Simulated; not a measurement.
A nudged elastic band was laid between two geometries of C2H4FNO (9 atoms, charge 0, multiplicity 1).

Theory: RKS PBE/cc-pVDZ.

```json
{
  "movable images": "7",
  "climbing image": "yes",
  "spring": "5.0 eV/Å²",
  "optimiser": "quadratic models (default)",
  "start path": "through a guess of the saddle point",
  "force threshold": "0.03 eV/Å",
  "iteration limit": "58",
  "end points": "relaxed"
}
```

Image 0:

```xyz
9
Properties=species:S:1:pos:R:3
O -0.171 0.350 1.964
C -0.525 0.074 0.630
N 0.602 0.335 -0.264
C 0.731 -0.311 -1.338
F -0.132 -1.280 -1.777
H 0.256 1.231 1.947
H -1.376 0.707 0.268
H -0.856 -0.986 0.605
H 1.560 -0.167 -2.052
```

Image 8:

```xyz
9
Properties=species:S:1:pos:R:3
O 0.115 0.243 1.567
C -0.843 -0.107 0.595
N -0.376 -0.580 -0.701
C 0.729 -0.268 -1.208
F 1.682 0.572 -0.643
H 0.700 0.914 1.162
H -1.562 0.721 0.362
H -1.440 -0.927 1.043
H 1.082 -0.615 -2.194
```

Question: What changes between the two ends?

Answer: No bond is made or broken. The dihedral O1–C2–N3–C4 goes from 151 to -27°.

Question: What energy profile does the band end with?

Answer: The run converged. The highest image is number 5 of 0 to 8, 2.9 kcal/mol above the first end and 3.1 kcal/mol above the last; the last end lies 0.1 kcal/mol below the first. A vibrational analysis at the climbing image gives one clearly imaginary mode, 90i cm⁻¹: a first-order saddle point.

| image | path coordinate (Å) | energy (kcal/mol) | dihedral O1–C2–N3–C4 (°) |
| --- | --- | --- | --- |
| 0 | 0.00 | 0.0 | 151 |
| 1 | 0.62 | 0.2 | 176 |
| 2 | 1.25 | 0.6 | -161 |
| 3 | 1.87 | 1.2 | -138 |
| 4 | 2.49 | 2.3 | -115 |
| 5 | 3.12 | 2.9 | -93 |
| 6 | 3.68 | 2.1 | -72 |
| 7 | 4.24 | 0.5 | -49 |
| 8 | 4.80 | -0.1 | -27 |

Question: What is the geometry of the highest image?

Answer: 
```xyz
9
Properties=species:S:1:pos:R:3
O -0.071 0.647 1.663
C -0.562 -0.291 0.731
N 0.519 -0.828 -0.125
C 0.754 -0.263 -1.226
F 0.082 0.835 -1.720
H 0.165 1.448 1.154
H -1.392 0.122 0.109
H -0.949 -1.138 1.329
H 1.543 -0.578 -1.932
```

Question: What are the harmonic wavenumbers there?

Answer: 90i, 244, 307, 383, 581, 684, 883, 907, 1001, 1018, 1073, 1205, 1298, 1343, 1376, 1442, 1719, 2911, 3038, 3105, 3647 cm⁻¹.

Time of the run: 5.8 min on 1 thread of Arm Neoverse V1 (shared host), peak memory 0.12 GiB.
